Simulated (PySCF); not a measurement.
Homolysis of single bonds, series HS-X. All species are isolated molecules in the gas phase. One relaxed conformer stands for each flexible species; it need not be the lowest. Strings in code marks are SMILES.

Level of theory: B3LYP-D3(BJ)/def2-TZVP run with PySCF. B3LYP has the VWN-RPA correlation part, as in Gaussian. 

```csv
species,highest occupied spin orbital (eV)
whole molecule (`SCC` (C–C–S–H torsion 62°)),–
whole molecule (`SC(C)C` (C–C–S–H torsion 56°)),–
whole molecule (`COS` (C–O–S–H torsion 82°)),–
radical fragment (`[O]S`),___
whole molecule (`N#CS`),–
whole molecule (`C(=O)(C)S` (O–C–S–H torsion 180°)),–
```

Task: Complete the blanks.

Result: 
- radical fragment (`[O]S`), highest occupied spin orbital (eV): -7.11
